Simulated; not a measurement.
**What a trial cell of KRu₂ relaxes into**

These are results of an electronic-structure code, DFT PBE, scalar-relativistic, plane waves, PAW, not measurements. Cutoff 420 eV, Γ-centred k mesh, Gaussian smearing, no spin polarisation in the final step.

KRu₂ was placed on the sites of a reported MgGa2 cell (P6_3/mmc, No. 194), with K in place of Mg, Ru in place of Ga, at a guessed volume.

```
K Ru
1.0
     4.53855    0.00000    0.00000
    -2.26927    3.93050    0.00000
     0.00000    0.00000    7.29637
K Ru
2 4
Direct
  0.00000 0.00000 0.25000
  0.00000 0.00000 0.75000
  0.33333 0.66667 0.45000
  0.66667 0.33333 0.95000
  0.33333 0.66667 0.05000
  0.66667 0.33333 0.55000
```

Cell and atoms relax at zero pressure; the relaxation can't lower the symmetry of the start. After a coarse first stage the cell is made exact in the group found at 0.06 Å.

The zero of energy is the elements' standard structures at the same level; no fitted shifts are applied.

Question: What does it relax into?

Answer: It keeps P6_3/mmc (No. 194), but not the shape of the type it started on. Conventional cell: a = 3.975 Å, c = 11.443 Å. K has 6 Ru at 3.50 Å, 6 Ru at 3.84 Å and 6 K at 3.98 Å; Ru has 3 Ru at 2.33 Å.

Space group P6_3/mmc (No. 194). a = 3.975 Å, b = 3.975 Å, c = 11.443 Å, α = 90.00°, β = 90.00°, γ = 120.00°
```csv
atom,site,symmetry,x,y,z
K,2b,-6m2,0.0000,0.0000,0.2500
Ru,4f,3m.,0.3333,0.6667,0.4813
```

Question: What are its volume, energy, density and gap?

Answer: The volume per atom is 26.10 Å³, the density is 5.12 g/cm³ and the energy over the elements is 0.99 eV/atom. The gap on the 12×12×4 mesh is 0 eV (a metal).

The final run used a 12×12×4 mesh on its 6-atom cell and 0.10 eV smearing. For metals, differences of a few meV/atom aren't resolved. A structure relaxed within its symmetry needn't be a true minimum.

Cost: 3 runs of about 4.1 core-minutes in all, on Arm Neoverse V2 (shared hosts).